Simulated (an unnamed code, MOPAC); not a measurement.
Pair of molecules: H2O (SMILES O) (first 3 atoms) with C2H2 (SMILES C#C); geometry from B3LYP-D3(BJ)/def2-TZVP, rigid monomers moved along the line of their centres of mass till O1···H6 is 2.48 Å.
(charge 0, multiplicity 1):
```xyz
7

O      0.08452    -0.31129    -0.10994
H      0.94370    -0.13828    -0.50904
H     -0.54013     0.24481    -0.58741
C     -0.06386    -0.10424     3.42416
C     -0.09712     0.04131     4.61319
H     -0.03257    -0.22750     2.36214
H     -0.12772     0.16617     5.66778
```

Counterpoise-corrected where a basis set is named; no monomer relaxation.

Correlated levels freeze the cores. CBS(a, b) extrapolates the correlation energy as X⁻³ and adds the Hartree–Fock energy of set b. The state that PM6 reach isn't checked.

The values were computed with the unnamed code (Gaussian orbitals); MOPAC for PM6 (differences of heats of formation). Values without a source in brackets are computed.

Task: What is the computed interaction energy (PM6)?

Result: -6 kJ/mol

The unnamed code is an electronic-structure program.
